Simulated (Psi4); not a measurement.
# HF (hydrogen fluoride) at B3LYP/def2-QZVP (sweep point 5)

Aim: the vertical ionisation energy of HF (hydrogen fluoride) at B3LYP/def2-QZVP (sweep point 5), from 2 runs. 

Program for the calculation: Psi4 1.11.

### 1 Starting point

HF: 2 atoms, total charge 0, spin state singlet. SMILES: `F`. The coordinates come from a PBE0-D4/def2-TZVP relaxation.

Bond lengths: F1–H2 0.920 Å.

### 2 The energy at B3LYP/def2-QZVP (sweep point 5)

File job.in:

```
memory 1.6 GB

molecule geom {
  0 1
  F     -0.390000     0.144600    -0.196400
  H      0.390000    -0.144600     0.196400
  symmetry c1
}

set {
  basis def2-QZVP
  puream true
  scf_type pk
  dft_radial_points 99
  dft_spherical_points 590
}

result, w = energy('b3lyp', return_wfn=True)
```

On the command line:

```sh
$ psi4 -n 1 job.in job.out
```

job.out:

```text
[...]
  Running in c1 symmetry.
[...]
  Nuclear repulsion =    5.176952311050555
[...]
  Multiplicity = 1
[...]
  Nalpha       = 5
  Nbeta        = 5
[...]
    Number of basis functions: 87
[...]
   @RKS iter   1:  -100.43839618412525   -2.04219e-01   5.23398e-03 DIIS/ADIIS
[...]
   @RKS iter   6:  -100.49963694732567   -9.22907e-09   3.66481e-07 DIIS
[...]
    Orbital Energies [Eh]
    ---------------------
    Doubly Occupied:
       1A    -24.681001     2A     -1.207238     3A     -0.557482
       4A     -0.422034     5A     -0.422034
[...]
  @RKS Final Energy:  -100.49963694732567
   => Energetics <=
    Nuclear Repulsion Energy =              5.1769523110505551
    One-Electron Energy =                -150.4987053356861111
    Two-Electron Energy =                  53.5724857133566488
    DFT Exchange-Correlation Energy =      -8.7503696360467416
    Empirical Dispersion Energy =           0.0000000000000000
    VV10 Nonlocal Energy =                  0.0000000000000000
    Total Energy =                       -100.4996369473256550
[...]
 Multipole Moments:
 ------------------------------------------------------------------------------------
     Multipole            Electronic (a.u.)      Nuclear  (a.u.)        Total (a.u.)
 ------------------------------------------------------------------------------------
 L = 1.  Multiply by 2.5417464519 to convert [e a0] to [Debye]
 Dipole X            :          0.0000000           -0.0000000            0.0000000
 Dipole Y            :         -0.0000000            0.0000000           -0.0000000
 Dipole Z            :         -0.1395926            0.8627082            0.7231156
 Magnitude           :                                                    0.7231156
[...]
```

It took 4.2 s on 1 thread of Intel Xeon Platinum 8488C (Sapphire Rapids), shared host; peak memory 0.6 GiB.

### 3 The doublet cation, same level

File job.inp:

```
memory 1600 mb

molecule m {
  1 2
  F     -0.390000     0.144600    -0.196400
  H      0.390000    -0.144600     0.196400
  symmetry c1
}

set basis def2-QZVP
set reference uks
set puream true
set scf_type pk
set dft_radial_points 99
set dft_spherical_points 590
set maxiter 150

result, w = energy('b3lyp', return_wfn=True)
```

On the command line:

```sh
$ psi4 -i job.inp -o job.out -n 1
```

job.out:

```text
[...]
  Running in c1 symmetry.
[...]
  Nuclear repulsion =    5.176952311050555
[...]
  Multiplicity = 2
[...]
  Nalpha       = 5
  Nbeta        = 4
[...]
    Number of basis functions: 87
[...]
   @UKS iter   1:   -99.87917525996461    3.55002e-01   2.78202e-03 DIIS/ADIIS
[...]
   @UKS iter   7:   -99.90087832837349   -2.59075e-08   2.24717e-07 DIIS
[...]
   @S^2 Observed:                7.517662680E-01
[...]
    Orbital Energies [Eh]
    ---------------------
    Alpha Occupied:
       1A    -25.354266     2A     -1.824516     3A     -1.121126
       4A     -1.092372     5A     -0.999064
    Alpha Virtual:
       6A     -0.333833     7A     -0.071575     8A     -0.041324
       9A     -0.026166    10A     -0.003023    11A      0.182781
      12A      0.192799    13A      0.318612    14A      0.591859
      15A      0.609932    16A      0.829093    17A      0.829768
      18A      1.111270    19A      1.143514    20A      1.151450
      21A      1.163094    22A      1.179146    23A      1.628515
      24A      1.629047    25A      1.784192    26A      1.791597
[...]
  @UKS Final Energy:   -99.90087832837349
   => Energetics <=
    Nuclear Repulsion Energy =              5.1769523110505551
    One-Electron Energy =                -144.6169128947454396
    Two-Electron Energy =                  47.9508711642001728
    DFT Exchange-Correlation Energy =      -8.4117889088787745
    Empirical Dispersion Energy =           0.0000000000000000
    VV10 Nonlocal Energy =                  0.0000000000000000
    Total Energy =                        -99.9008783283734942
[...]
 Multipole Moments:
 ------------------------------------------------------------------------------------
     Multipole            Electronic (a.u.)      Nuclear  (a.u.)        Total (a.u.)
 ------------------------------------------------------------------------------------
 L = 1.  Multiply by 2.5417464519 to convert [e a0] to [Debye]
 Dipole X            :          0.0000000           -0.0000000            0.0000000
 Dipole Y            :          0.0000000            0.0000000            0.0000000
 Dipole Z            :          0.0378308            0.8627082            0.9005390
 Magnitude           :                                                    0.9005390
[...]
```

Wall time 6 s (1 thread of Intel Xeon Platinum 8488C (Sapphire Rapids), shared host); peak memory 0.6 GiB.

### 4 What came out

At B3LYP/def2-QZVP (sweep point 5):

| quantity | value |
| --- | --- |
| singlet HF: total energy | -100.49964 Eh |
| singlet HF: dipole moment | 1.84 D |
| singlet HF: HOMO energy | -11.48 eV |
| singlet HF: LUMO energy | -0.04 eV |
| singlet HF: HOMO–LUMO gap | 11.44 eV |
| doublet cation: total energy | -99.90088 Eh |
| doublet cation: HOMO energy (highest over α and β) | -26.29 eV |
| doublet cation: LUMO energy (lowest over α and β) | -21.20 eV |
| doublet cation: ⟨S²⟩ | 0.752 |
| vertical ionisation energy (to the doublet cation) | 16.293 eV |

Removing an electron at fixed nuclei costs 16.29 eV (376 kcal/mol). −ε(HOMO) before ionisation, 11.48 eV, is 4.81 eV below this ionisation energy.
